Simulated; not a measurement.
Reaction (hydrogenolysis of a C–C bond): `C#CCCS` + H₂ → `CCS` + `C#C`

Computed with an electronic-structure code on PBE0-D4/def2-TZVP structures; ΔE is electronic, products minus reactants. CCSD(T)/CBS is the MP2 limit (def2-TZVPP, def2-QZVPP) plus CCSD(T) − MP2 in def2-TZVPP, frozen cores. This one scheme is used for every species. Functionals use def2-TZVPP. B3LYP here is the variant with VWN-RPA as its local correlation; programs differ in this. HSE06 is defined as in plane-wave codes. One conformer a species, not always the lowest.

```json
{"level": "LDA (SPW92)", "ΔE (kcal/mol)": "-5.4", "difference from CCSD(T)/CBS": "3.7"}
{"level": "PBE-D4", "ΔE (kcal/mol)": "-6.9", "difference from CCSD(T)/CBS": "2.2"}
{"level": "BLYP-D4", "ΔE (kcal/mol)": "-7.7", "difference from CCSD(T)/CBS": "1.4"}
{"level": "r2SCAN-D4", "ΔE (kcal/mol)": "-7.8", "difference from CCSD(T)/CBS": "1.3"}
{"level": "B97M-V", "ΔE (kcal/mol)": "-9.1", "difference from CCSD(T)/CBS": "0.0"}
{"level": "PBE0-D4", "ΔE (kcal/mol)": "-7.7", "difference from CCSD(T)/CBS": "1.4"}
{"level": "B3LYP-D4", "ΔE (kcal/mol)": "-8.5", "difference from CCSD(T)/CBS": "0.6"}
{"level": "r2SCAN0-D4", "ΔE (kcal/mol)": "-8.4", "difference from CCSD(T)/CBS": "0.7"}
{"level": "HSE06-D4", "ΔE (kcal/mol)": "-7.8", "difference from CCSD(T)/CBS": "1.3"}
{"level": "BHLYP-D4", "ΔE (kcal/mol)": "-9.6", "difference from CCSD(T)/CBS": "-0.5"}
{"level": "CAM-B3LYP-D4", "ΔE (kcal/mol)": "-9.3", "difference from CCSD(T)/CBS": "-0.2"}
{"level": "ωB97X-V", "ΔE (kcal/mol)": "-8.8", "difference from CCSD(T)/CBS": "0.3"}
{"level": "ωB97M-V", "ΔE (kcal/mol)": "-9.0", "difference from CCSD(T)/CBS": "0.1"}
{"level": "B2PLYP", "ΔE (kcal/mol)": "-9.9", "difference from CCSD(T)/CBS": "-0.8"}
{"level": "PBE-QIDH", "ΔE (kcal/mol)": "-8.5", "difference from CCSD(T)/CBS": "0.6"}
{"level": "PBE", "ΔE (kcal/mol)": "-8.5", "difference from CCSD(T)/CBS": "0.6"}
{"level": "revPBE", "ΔE (kcal/mol)": "-9.7", "difference from CCSD(T)/CBS": "-0.6"}
{"level": "BLYP", "ΔE (kcal/mol)": "-10.9", "difference from CCSD(T)/CBS": "-1.8"}
{"level": "r2SCAN", "ΔE (kcal/mol)": "-8.3", "difference from CCSD(T)/CBS": "0.8"}
{"level": "PBE0", "ΔE (kcal/mol)": "-9.2", "difference from CCSD(T)/CBS": "-0.1"}
{"level": "B3LYP", "ΔE (kcal/mol)": "-11.0", "difference from CCSD(T)/CBS": "-1.9"}
{"level": "r2SCANh", "ΔE (kcal/mol)": "-8.6", "difference from CCSD(T)/CBS": "0.5"}
{"level": "r2SCAN0", "ΔE (kcal/mol)": "-8.9", "difference from CCSD(T)/CBS": "0.2"}
{"level": "BHLYP", "ΔE (kcal/mol)": "-11.6", "difference from CCSD(T)/CBS": "-2.5"}
{"level": "CAM-B3LYP", "ΔE (kcal/mol)": "-10.7", "difference from CCSD(T)/CBS": "-1.6"}
{"level": "RPA@PBE/def2-TZVPP", "ΔE (kcal/mol)": "-9.5", "difference from CCSD(T)/CBS": "-0.4"}
{"level": "HF/def2-SVP", "ΔE (kcal/mol)": "-13.7", "difference from CCSD(T)/CBS": "-4.6"}
{"level": "MP2/def2-SVP", "ΔE (kcal/mol)": "-7.5", "difference from CCSD(T)/CBS": "1.6"}
{"level": "CCSD/def2-SVP", "ΔE (kcal/mol)": "-10.2", "difference from CCSD(T)/CBS": "-1.1"}
{"level": "CCSD(T)/def2-SVP", "ΔE (kcal/mol)": "-9.2", "difference from CCSD(T)/CBS": "-0.1"}
{"level": "HF/def2-TZVPP", "ΔE (kcal/mol)": "-14.0", "difference from CCSD(T)/CBS": "-4.9"}
{"level": "MP2/def2-TZVPP", "ΔE (kcal/mol)": "-7.2", "difference from CCSD(T)/CBS": "1.9"}
{"level": "SCS-MP2/def2-TZVPP", "ΔE (kcal/mol)": "-8.8", "difference from CCSD(T)/CBS": "0.3"}
{"level": "CCSD(T)/def2-TZVPP", "ΔE (kcal/mol)": "-9.2", "difference from CCSD(T)/CBS": "-0.1"}
{"level": "HF/def2-QZVPP", "ΔE (kcal/mol)": "-14.1", "difference from CCSD(T)/CBS": "-5.0"}
{"level": "MP2/def2-QZVPP", "ΔE (kcal/mol)": "-7.1", "difference from CCSD(T)/CBS": "2.0"}
{"level": "SCS-MP2/def2-QZVPP", "ΔE (kcal/mol)": "-8.7", "difference from CCSD(T)/CBS": "0.4"}
{"level": "HF/CBS(def2)", "ΔE (kcal/mol)": "-14.1", "difference from CCSD(T)/CBS": "-5.0"}
{"level": "MP2/CBS(def2)", "ΔE (kcal/mol)": "-7.0", "difference from CCSD(T)/CBS": "2.1"}
{"level": "CCSD/CBS(def2)", "ΔE (kcal/mol)": "-10.2", "difference from CCSD(T)/CBS": "-1.1"}
{"level": "CCSD(T)/CBS", "ΔE (kcal/mol)": "-9.1", "difference from CCSD(T)/CBS": "0"}
```

Question: What do rigid-rotor, harmonic-oscillator terms from PBE0-D4/def2-TZVP frequencies (298.15 K, 1 bar) make of the CCSD(T)/CBS value? (Best estimate.)

Answer: The calculation gave: ΔZPE = +4.4 kcal/mol, ΔH = -5.4 kcal/mol, ΔS = 27 J/(mol·K), ΔG = -7.3 kcal/mol.

Largest T1 diagnostic among the species: 0.013.

The D4 term adds +2.5 kcal/mol with B3LYP and +1.4 kcal/mol with PBE0; it sums over pairs of atoms, weighted by their polarisabilities, and B3LYP, whose exchange is more repulsive, gets the larger term. Leaving LDA and LC-ωPBE aside and taking each functional with its dispersion term where it has one, the values, not all of them listed here, spread over 4.1 kcal/mol, from B2PLYP to revPBE-D4. LDA lies +3.1 kcal/mol from PBE without D4. In def2-TZVPP, CCSD(T) changes the Hartree–Fock value by +4.8 kcal/mol (the triples alone add +1.1 kcal/mol) and MP2 changes it by +6.8 kcal/mol.

CCSD(T)/CBS has its own doubt, a few kJ/mol and more with outer-core shells, so smaller differences from it don't rank the levels.

Wall-clock times of runs on species here (2 to 11 atoms): CCSD(T)/def2-SVP single point (4 runs), 0.1 to 4.2 s each on 2 to 4 threads; PBE0-D4/def2-TZVPP single point (4 runs), 0.05 to 2.5 s each on 2 to 4 threads; B3LYP-D4/def2-TZVPP single point (4 runs), 0.1 to 4.4 s each on 2 to 4 threads; wB97X-V/def2-TZVPP single point (4 runs), 0.15 to 7 s each on 2 to 4 threads; CCSD(T)/def2-QZVPP single point (2 runs), 0.15 to 10 s each on 2 threads; PBE0-D4/def2-TZVP vibrational analysis (4 runs), 0.15 s to 2.4 min each on 2 to 4 threads. The processor was Intel Xeon Platinum 8259CL (where recorded). Some hosts were shared, so the times are rough. The program was a development build.
